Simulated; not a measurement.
How the surface energy of the (110) face (lowest termination tried) of rock-salt KI moves with the method

No measured value is used here.

### Question
Put these levels in order of the surface energy of the (110) face (lowest termination tried) that they give for rock-salt KI, smallest first: PBE, PBEsol, r²SCAN.

### Answer
PBE (0.17 J/m²), PBEsol (0.19 J/m²), r²SCAN (0.21 J/m²)

Computed faces are unreconstructed. Each level is taken at its own relaxed cell. The program's density-functional and Hartree–Fock values are scalar-relativistic unless marked +SOC, with PAW data made under PBE.
